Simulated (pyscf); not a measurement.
**Atom transfer: Cl–C•(Cl)–Cl + fluorine (F–F) → F–C(Cl)(Cl)–Cl + F atom (F•)**

Gas phase, doublet surface, charge 0. Bonds broken: F5–F6. Bonds formed: C2–F5. Single points on ωB97X-D3(BJ)/def2-SVP structures (PySCF, gas phase).

Transition state (Å):

```xyz
6

Cl    -0.7498    -0.3597     1.7038
C     -1.6826    -0.8015     0.3466
Cl    -1.4898    -2.3916    -0.2383
Cl    -3.2397    -0.1173     0.2238
F     -0.6309     0.3289    -1.2398
F      0.0631     1.0699    -2.2922
```

One imaginary mode, 450i cm⁻¹; descent along it reached the two sides named.

```tsv
bond	change	reactant side (Å)	saddle	product side
F5–F6	breaks	1.386	1.462	2.598
C2–F5	forms	2.8	2.214	1.337
```

Electronic energies relative to the separated reactants (eV):

```tsv
level	barrier	reaction energy	reverse barrier
ωB97X-D3(BJ)/def2-TZVP	0.03	-2.95	2.99
PBE/def2-TZVP	-0.48	-2.41	1.93
r²SCAN/def2-TZVP	-0.40	-2.79	2.39
B3LYP-D3(BJ)/def2-TZVP	-0.26	-2.80	2.55
PBE0-D3(BJ)/def2-TZVP	-0.14	-2.93	2.79
M06-2X/def2-TZVP	0.06	-3.17	3.23
ωB97M-D3(BJ)/def2-TZVP	0.00	-3.02	3.02
HF/def2-TZVP	-0.11	-4.21	4.10
```

With ωB97M-D3(BJ)/def2-TZVP energies and thermal terms (ideal gas, 1 atm, RRHO with modes under 100 cm⁻¹ raised to 100, one conformer, R ln 2 for chiral ones without a mode under 150 cm⁻¹), in eV:

```tsv
T (K)	ΔH‡	ΔG‡	ΔH	ΔG
298	-0.01	0.41	-2.97	-2.84
600	0.01	0.82	-2.96	-2.71
900	0.03	1.22	-2.93	-2.59
1200	0.04	1.61	-2.91	-2.48
```

At PBE, r²SCAN, B3LYP-D3(BJ), PBE0-D3(BJ) this geometry lies under the reactants; that is no barrier but a single point on another level's saddle; such a level's own saddle, if it has one, lies nearer that side and is low. The HF row has another cause: its F₂ is spin-restricted and lies above two separate F atoms, so the reactants are too high, the barrier comes out too low and the reaction energy too negative. This is the saddle that the search found; another between the same sides may lie lower. The angle at the transferred F is 180°. Left out: orbital degeneracy and the spin-orbit lowering of F.
